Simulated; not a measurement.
**C2H3FN2: molecular dynamics**

Aim: follow the molecule's vibrations and see whether its bonds hold. The start is relaxed first. Runs: 150 steps of 0.5 fs under a Langevin thermostat at 200 K; 150 steps of 0.5 fs under a Langevin thermostat at 1000 K. SMILES of the start: N=CN=CF.

All numbers below are computed with an electronic-structure code (RKS PBE0-D4/def2-SVP).

## (1) The structure to begin with

Bond lengths: N1–C2 1.236 Å, C2–N3 1.380 Å, N3–C4 1.299 Å, C4–F5 1.285 Å, N1–H6 1.080 Å, C2–H7 1.127 Å, C4–H8 1.120 Å. Angles: N1–C2–N3 117.0°, N1–C2–H7 118.0°, N3–C2–H7 125.0°, C2–N1–H6 106.7°, C2–N3–C4 111.2°, N3–C4–F5 126.4°, N3–C4–H8 115.5°, F5–C4–H8 117.8°.

Structure file:

```xyz
8

N     0.2434    1.9600    0.1234
C     0.3563    0.7392    0.2765
N    -0.5290   -0.0634   -0.4138
C    -0.2579   -1.3220   -0.2383
F     0.6366   -1.8082    0.5464
H    -0.5972    2.1129   -0.5370
H     1.1853    0.3645    0.9410
H    -0.9453   -2.0401   -0.7542
```

## (2) Relaxing the start

Input file input.yaml:

```yaml
crystal:
  periodic: [false, false, false]
  atoms:
    - { symbol: "N", position_ang: [0.2434, 1.96, 0.1234] }
    - { symbol: C, position_ang: [0.3563, 0.7392, 0.2765] }
    - { symbol: "N", position_ang: [-0.529, -0.0634, -0.4138] }
    - { symbol: C, position_ang: [-0.2579, -1.322, -0.2383] }
    - { symbol: F, position_ang: [0.6366, -1.8082, 0.5464] }
    - { symbol: H, position_ang: [-0.5972, 2.1129, -0.537] }
    - { symbol: H, position_ang: [1.1853, 0.3645, 0.941] }
    - { symbol: H, position_ang: [-0.9453, -2.0401, -0.7542] }
basis:
  gaussian: { orbitals: def2-SVP }
hamiltonian:
  xc: pbe0
  dispersion: d4
relax:
  f_tol: 0.02
  max_steps: 40
scf:
  lower_state_search: "off"
```

The run is started by

```
$ dft run input.yaml --threads 1 --pin off --max-ram 2048MiB --backend cpu --events-out ev --progress --plain --runs-dir out
```

The log of the run, cut to the lines that bear on the results:

```text
Warning: RAYON_NUM_THREADS=1 ignored (pool sized by the plan → 1); use --threads N
[...]
Functional definition: PBE0
[...]
965 factors; integrals over basis functions are off by at most 4.3e-4 eV
[...]
mean field -7803.63730441 eV, -286.7783814417 hartree, gradient 3.2e-6 eV, S^2 0.000000; 0 other end points of the search recorded, 0 dependent functions left out
[...]
reference -7803.63732453 eV, -286.7783821811 hartree; 19, 19 occupied and 66, 66 virtual orbitals, 965 factors
relax step   1: F+E_penalty+E_count = -7803.74489752 eV  Δ(F+E_penalty+E_count) = +0.000e0 eV  max|allowed force component| = 4.107e0 eV/Å  Δτ_max = 0.0000 Å  (16 SCF iters, accepted)
[...]
relax step   3: F+E_penalty+E_count = -7804.17112369 eV  Δ(F+E_penalty+E_count) = -8.267e-2 eV  max|allowed force component| = 1.128e0 eV/Å  Δτ_max = 0.1105 Å  (21 SCF iters, accepted)
[...]
relax step   5: F+E_penalty+E_count = -7804.21281486 eV  Δ(F+E_penalty+E_count) = -3.107e-2 eV  max|allowed force component| = 2.978e-1 eV/Å  Δτ_max = 0.0656 Å  (20 SCF iters, accepted)
[...]
relax step   7: F+E_penalty+E_count = -7804.21712476 eV  Δ(F+E_penalty+E_count) = -2.226e-3 eV  max|allowed force component| = 1.537e-1 eV/Å  Δτ_max = 0.0231 Å  (21 SCF iters, accepted)
[...]
relax step   8: F+E_penalty+E_count = -7804.21764454 eV  Δ(F+E_penalty+E_count) = -5.198e-4 eV  max|allowed force component| = 2.308e-2 eV/Å  Δτ_max = 0.0066 Å  (15 SCF iters, accepted)
[...]
relax step   9: F+E_penalty+E_count = -7804.21768190 eV  Δ(F+E_penalty+E_count) = -3.735e-5 eV  max|allowed force component| = 6.871e-3 eV/Å  Δτ_max = 0.0087 Å  (15 SCF iters, accepted)
Total energy: -7804.21770220 eV, -286.7997106673 hartree
Atom 0 at     0.220415     2.049637     0.130629 Å, force    -0.002236    -0.002834    -0.001868 eV/Å
Atom 1 at     0.360193     0.798774     0.256684 Å, force     0.003654     0.006835     0.003098 eV/Å
Atom 2 at    -0.462277    -0.132178    -0.399117 Å, force    -0.003540    -0.006871    -0.002002 eV/Å
Atom 3 at    -0.307281    -1.365842    -0.241736 Å, force    -0.002156     0.001645    -0.001985 eV/Å
Atom 4 at     0.615063    -1.927591     0.534428 Å, force     0.001993    -0.000191     0.000593 eV/Å
Atom 5 at    -0.565469     2.229824    -0.506581 Å, force     0.002025     0.000811     0.000890 eV/Å
Atom 6 at     1.160705     0.411752     0.907480 Å, force    -0.000125    -0.000869     0.000624 eV/Å
Atom 7 at    -0.929149    -2.121476    -0.737787 Å, force     0.000384     0.001475     0.000650 eV/Å
Dipole moment:    -0.179854    -0.504655    -0.138101 e Å
Checks for a lower state left out: stability, starts, cluster_reference, orbital_swaps, neighbouring_geometries, increment
```

Wall time 35 s (1 thread of Arm Neoverse N1, shared host); peak memory 0.14 GiB.

The steps of the relaxation:

```tsv
step	energy from step 1 (eV)	largest force component (eV/Å)
1	0.0000	4.1067
2	-0.3436	2.0551
3	-0.4262	1.1277
4	-0.4368	0.5407
5	-0.4679	0.2978
6	-0.4700	0.1134
7	-0.4722	0.1537
8	-0.4727	0.0231
9	-0.4728	0.0069
```

Step 1 is the start.

After: Bond lengths: N1–C2 1.265 Å, C2–N3 1.405 Å, N3–C4 1.253 Å, C4–F5 1.330 Å, N1–H6 1.028 Å, C2–H7 1.102 Å, C4–H8 1.097 Å. Angles: N1–C2–N3 123.0°, N1–C2–H7 119.1°, N3–C2–H7 117.9°, C2–N1–H6 108.6°, C2–N3–C4 121.4°, N3–C4–F5 125.1°, N3–C4–H8 123.4°, F5–C4–H8 111.5°.

## (3) Run 1

150 steps of 0.5 fs under a Langevin thermostat at 200 K, from the relaxed start.

Input file input.yaml:

```yaml
crystal:
  periodic: [false, false, false]
  atoms:
    - { symbol: "N", position_ang: [0.220415, 2.049637, 0.130629] }
    - { symbol: C, position_ang: [0.360193, 0.798774, 0.256684] }
    - { symbol: "N", position_ang: [-0.462277, -0.132178, -0.399117] }
    - { symbol: C, position_ang: [-0.307281, -1.365842, -0.241736] }
    - { symbol: F, position_ang: [0.615063, -1.927591, 0.534428] }
    - { symbol: H, position_ang: [-0.565469, 2.229824, -0.506581] }
    - { symbol: H, position_ang: [1.160705, 0.411752, 0.90748] }
    - { symbol: H, position_ang: [-0.929149, -2.121476, -0.737787] }
basis:
  gaussian: { orbitals: def2-SVP }
hamiltonian:
  xc: pbe0
  dispersion: d4
md:
  timestep: 0.5
  n_steps: 150
  ensemble: nvt_langevin
  temperature: 200.0
  initial_velocities: maxwell_boltzmann
  seed: 513129
  friction: 0.02
scf:
  lower_state_search: "off"
```

The run is started by

```
$ dft run input.yaml --threads 1 --pin off --max-ram 2048MiB --backend cpu --events-out ev --progress --plain --runs-dir out
```

The log of the run, cut to the lines that bear on the results:

```text
Warning: RAYON_NUM_THREADS=1 ignored (pool sized by the plan → 1); use --threads N
[...]
[... 1 set-up line as earlier in the session ...]
[...]
960 factors; integrals over basis functions are off by at most 2.9e-4 eV
[...]
mean field -7804.11236659 eV, -286.7958396549 hartree, gradient 3.7e-6 eV, S^2 0.000000; 0 other end points of the search recorded, 0 dependent functions left out
[...]
reference -7804.11238692 eV, -286.7958404019 hartree; 19, 19 occupied and 66, 66 virtual orbitals, 960 factors
md step     0: t =     0.00 fs  T =   175.0 K  F+E_penalty+E_count = -7804.21768437 eV  E_kin = 0.180964 eV  (15 SCF iters)
[...]
md step    18: t =     9.00 fs  T =    79.6 K  F+E_penalty+E_count = -7804.09348599 eV  E_kin = 0.082311 eV  (16 SCF iters)
[...]
md step    36: t =    18.00 fs  T =   152.4 K  F+E_penalty+E_count = -7804.10948498 eV  E_kin = 0.157609 eV  (22 SCF iters)
[...]
md step    54: t =    27.00 fs  T =   148.8 K  F+E_penalty+E_count = -7804.13083346 eV  E_kin = 0.153872 eV  (22 SCF iters)
[...]
md step    72: t =    36.00 fs  T =   159.8 K  F+E_penalty+E_count = -7804.03391306 eV  E_kin = 0.165280 eV  (16 SCF iters)
md step    73: t =    36.50 fs  T =   152.4 K  F+E_penalty+E_count = -7804.03019243 eV  E_kin = 0.157626 eV  (16 SCF iters)
md step    74: t =    37.00 fs  T =   157.3 K  F+E_penalty+E_count = -7804.02998451 eV  E_kin = 0.162686 eV  (16 SCF iters)
```

## (4) More of the same log: dynamics from the start

Output, continued, cut to the lines that bear on the results:

```text
md step    75: t =    37.50 fs  T =   154.4 K  F+E_penalty+E_count = -7804.03592641 eV  E_kin = 0.159629 eV  (24 SCF iters)
[...]
md step    94: t =    47.00 fs  T =   192.1 K  F+E_penalty+E_count = -7804.11382572 eV  E_kin = 0.198622 eV  (22 SCF iters)
[...]
md step   113: t =    56.50 fs  T =   256.0 K  F+E_penalty+E_count = -7804.09591606 eV  E_kin = 0.264728 eV  (23 SCF iters)
[...]
md step   132: t =    66.00 fs  T =   312.3 K  F+E_penalty+E_count = -7804.13354858 eV  E_kin = 0.322983 eV  (22 SCF iters)
[...]
md step   149: t =    74.50 fs  T =   210.3 K  F+E_penalty+E_count = -7804.09266047 eV  E_kin = 0.217489 eV  (23 SCF iters)
[...]
md step   150: t =    75.00 fs  T =   221.9 K  F+E_penalty+E_count = -7804.10251577 eV  E_kin = 0.229443 eV  (23 SCF iters)
Total energy: -7804.10253604 eV, -286.7954783888 hartree
Atom 0 at    -0.033520     1.949015     0.231333 Å, force     0.981209    -0.156184     1.134771 eV/Å
Atom 1 at     0.188381     0.701226     0.230612 Å, force    -0.387427     1.326620    -0.257006 eV/Å
Atom 2 at    -0.448107    -0.153117    -0.676556 Å, force     0.549713     0.031940     0.910228 eV/Å
Atom 3 at    -0.344832    -1.384598    -0.498505 Å, force    -0.342354    -1.204239    -1.284922 eV/Å
Atom 4 at     0.286066    -2.065804     0.443531 Å, force     0.169170     0.573329     0.419796 eV/Å
Atom 5 at    -0.710662     2.206445    -0.457324 Å, force    -0.803547     0.105563    -0.919945 eV/Å
Atom 6 at     0.920287     0.338993     0.959812 Å, force     0.084273    -0.476356     0.026850 eV/Å
Atom 7 at    -0.756749    -2.078879    -1.235094 Å, force    -0.251037    -0.200673    -0.029772 eV/Å
Dipole moment:    -0.107830    -0.467344    -0.185992 e Å
Checks for a lower state left out: stability, starts, cluster_reference, orbital_swaps, neighbouring_geometries, increment
```

Wall time 8.5 min (1 thread of Arm Neoverse N1, shared host); peak memory 0.14 GiB.

## (5) Frames and traces

The trajectory, every 6 steps (energies from step 0):

```tsv
time (fs)	T (K)	potential energy change (meV/atom)
0.0	175	0.0
3.0	105	8.5
6.0	60	14.5
9.0	80	15.5
12.0	150	9.4
15.0	193	9.3
18.0	152	13.5
21.0	81	20.3
24.0	131	14.5
27.0	149	10.9
30.0	199	10.2
33.0	196	15.6
36.0	160	23.0
39.0	183	17.4
42.0	197	9.9
45.0	227	8.4
48.0	166	15.6
51.0	197	14.8
54.0	276	14.0
57.0	254	16.1
60.0	254	14.7
63.0	271	12.7
66.0	312	10.5
69.0	210	15.1
72.0	240	13.6
75.0	222	14.4
```

time (fs), T (K) and a bar:
```
      0.0        175 ###############
      3.5        107 ######
      6.5         59 
     10.0        108 ######
     13.0        149 ############
     16.5        188 #################
     19.5         95 #####
     23.0        117 ########
     26.0        140 ###########
     29.5        214 ####################
     32.5        185 #################
     36.0        160 #############
     39.0        183 ################
     42.5        200 ###################
     45.5        209 ####################
     49.0        158 #############
     52.0        242 ########################
     55.5        256 ##########################
     58.5        243 ########################
     62.0        268 ###########################
     65.0        287 ##############################
     68.5        230 #######################
     71.5        250 #########################
     75.0        222 #####################
```

## (6) Positions and forces

Positions (Å) and forces (eV/Å):

```xyz
8
time_fs=9.5 T=94 dE=0.1109
N     0.213    2.063    0.152   -0.069   -0.464   -0.544
C     0.357    0.806    0.265   -0.811   -0.141   -0.493
N    -0.437   -0.135   -0.418   -0.739   -0.021   -0.631
C    -0.348   -1.376   -0.271    1.275    0.295    0.841
F     0.600   -1.929    0.545   -0.902    0.011   -0.670
H    -0.508    2.236   -0.580    0.268   -0.074    0.555
H     1.072    0.339    0.919    0.806    0.183    0.786
H    -0.971   -2.141   -0.767    0.171    0.210    0.155
8
time_fs=19.0 T=99 dE=0.1435
N     0.207    2.068    0.171   -0.406   -0.143   -0.690
C     0.347    0.814    0.284   -1.476    0.270   -1.369
N    -0.451   -0.129   -0.486    0.966    0.296    1.295
C    -0.328   -1.363   -0.260   -0.825    0.018   -1.186
F     0.538   -1.943    0.526    0.800   -0.052    0.902
H    -0.498    2.245   -0.571    0.222    0.019    0.366
H     1.065    0.505    1.012    0.721   -1.001    0.714
H    -0.933   -2.158   -0.747    0.000    0.593   -0.032
8
time_fs=28.0 T=187 dE=0.0641
N     0.186    2.054    0.175    0.111    0.507    0.079
C     0.304    0.811    0.290    0.161   -1.441   -0.184
N    -0.450   -0.116   -0.501    0.594    0.383    0.799
C    -0.320   -1.349   -0.308   -0.907   -0.507   -0.301
F     0.522   -1.957    0.527   -0.058    0.346   -0.119
H    -0.493    2.258   -0.565   -0.090    0.027   -0.044
H     1.013    0.351    1.028   -0.388    0.475   -0.336
H    -1.009   -2.078   -0.794    0.579    0.209    0.105
8
time_fs=37.5 T=154 dE=0.1818
N     0.147    2.022    0.189   -0.054   -0.187   -0.529
C     0.243    0.759    0.266    2.042    0.621    2.294
N    -0.437   -0.123   -0.486   -1.479   -1.425   -1.529
C    -0.339   -1.363   -0.356    0.968   -0.831    0.420
F     0.522   -1.974    0.534   -1.196    0.602   -1.081
H    -0.488    2.229   -0.604    0.025    0.046    0.384
H     0.950    0.276    1.020   -0.620    0.876   -0.496
H    -0.882   -2.101   -0.991    0.315    0.298    0.538
8
time_fs=47.0 T=192 dE=0.1039
N     0.119    2.003    0.188   -0.469    1.316   -0.565
C     0.238    0.764    0.282    0.391   -1.453    0.911
N    -0.480   -0.169   -0.524    0.604    0.442    0.432
C    -0.299   -1.403   -0.379   -0.727    0.245   -1.284
F     0.466   -1.966    0.502    0.881   -0.501    1.067
H    -0.564    2.238   -0.552    0.161   -0.087    0.163
H     0.956    0.422    1.094   -0.697   -0.233   -0.911
H    -0.742   -2.162   -1.052   -0.142    0.270    0.187
8
time_fs=56.0 T=262 dE=0.1152
N     0.082    2.016    0.189    0.375   -2.242    0.813
C     0.203    0.736    0.295   -0.290    0.509   -0.576
N    -0.492   -0.200   -0.566    0.390    1.885    0.277
C    -0.309   -1.424   -0.462   -0.101   -0.408    0.672
F     0.417   -1.985    0.495    0.424   -0.296    0.228
H    -0.627    2.217   -0.509   -0.244    0.074   -0.538
H     0.896    0.272    1.048   -0.378    0.556   -0.467
H    -0.774   -2.194   -1.073   -0.175   -0.078   -0.410
8
time_fs=65.5 T=270 dE=0.0837
N     0.028    1.968    0.207    0.253    0.635    0.751
C     0.157    0.722    0.248    1.091   -0.644    0.379
N    -0.465   -0.165   -0.609   -0.483   -1.044   -0.622
C    -0.328   -1.413   -0.511    0.484    0.698    1.349
F     0.356   -2.036    0.491   -0.579    0.496   -1.047
H    -0.659    2.216   -0.484   -0.605    0.234   -0.731
H     0.894    0.276    0.937   -0.057    0.139    0.209
H    -0.791   -2.110   -1.196   -0.104   -0.515   -0.289
8
time_fs=75.0 T=222 dE=0.1152
N    -0.034    1.949    0.231    0.981   -0.156    1.135
C     0.188    0.701    0.231   -0.387    1.327   -0.257
N    -0.448   -0.153   -0.677    0.550    0.032    0.910
C    -0.345   -1.385   -0.498   -0.342   -1.204   -1.285
F     0.286   -2.066    0.444    0.169    0.573    0.420
H    -0.711    2.206   -0.457   -0.803    0.106   -0.920
H     0.920    0.339    0.960    0.084   -0.476    0.027
H    -0.757   -2.079   -1.235   -0.251   -0.201   -0.030
```

On run 1: Against a set 200 K the second half averages 231 K with a spread of 38 K. The bonds all hold.

(Part 1 of 2 ends here.)
